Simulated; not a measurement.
Two structures of CH6N2O2, singlet, reached by relaxing down either side of one saddle point (PBE0-D4/def2-TZVP). Energies are electronic, without zero-point energy. Basis: def2-TZVPP and def2-QZVPP; cores frozen in the correlated methods. Extrapolation: Hartree–Fock as exp(−7.88 √X), correlation as X^−2.97. First:

H1  (-0.789, 0.411, 0.473)
O2  (-0.245, 1.193, 0.116)
C3  (0.809, 0.714, -0.518)
O4  (1.582, 1.691, -1.021)
N5  (1.068, -0.523, -0.641)
H6  (-0.568, -1.495, 0.392)
N7  (-1.369, -1.081, 0.873)
H8  (1.172, 2.534, -0.793)
H9  (1.926, -0.653, -1.165)
H10  (-1.363, -1.376, 1.840)
H11  (-2.221, -1.416, 0.443)
(Å)

Second:

```
11
angstrom
H -1.4453 -0.1779 0.8954
O -0.1874 1.4775 0.0749
C 0.7394 0.9208 -0.4799
O 1.7209 1.6094 -1.1060
N 0.9277 -0.4026 -0.5559
H 0.2315 -1.0013 -0.1111
N -1.4438 -1.1958 0.9215
H 1.4930 2.5397 -0.9934
H 1.7249 -0.7711 -1.0385
H -1.4546 -1.4811 1.8925
H -2.3062 -1.5178 0.5007
```

(1) Which bonds change from the first to the second?

(2) Give the saddle point's structure and its height above each. (To be estimated.)

No T1 diagnostic of these runs exceeds 0.014.

Results:

(1) CH₃NO₂ ([NH][C]([OH])[OH]) + NH₃ → CH₃NO₂ ([NH2][C]([O])[OH]) + NH₃; bonds formed: H1–N7, N5–H6; bonds broken: H1–O2, H6–N7.

(2) Computed: 8.68 kcal/mol above the first and 22.75 kcal/mol above the second (CCSD(T) at an estimated basis limit (MP2 extrapolated from triple and quadruple zeta, plus CCSD(T) − MP2 in triple zeta)).
H1  (-1.021, 0.139, 0.624)
O2  (-0.309, 1.230, 0.154)
C3  (0.690, 0.714, -0.445)
O4  (1.562, 1.584, -1.005)
N5  (0.915, -0.562, -0.546)
H6  (-0.313, -1.229, 0.228)
N7  (-1.228, -0.983, 0.783)
H8  (1.211, 2.463, -0.815)
H9  (1.761, -0.760, -1.061)
H10  (-1.199, -1.277, 1.750)
H11  (-2.070, -1.318, 0.333)
(Å)

Labels in which every atom is bracketed show which atoms are joined, not bond orders.

For scale, one of the runs: CCSD(T)/def2-TZVPP, 239 basis functions, launched by `dft run in.yaml --threads 4 --pin off --events-out ev --progress --plain --max-ram 9574MiB`. The run took 3.2 min on 4 CPU threads of an Arm Neoverse V1 (shared host), with 5 GiB of host memory at its peak.
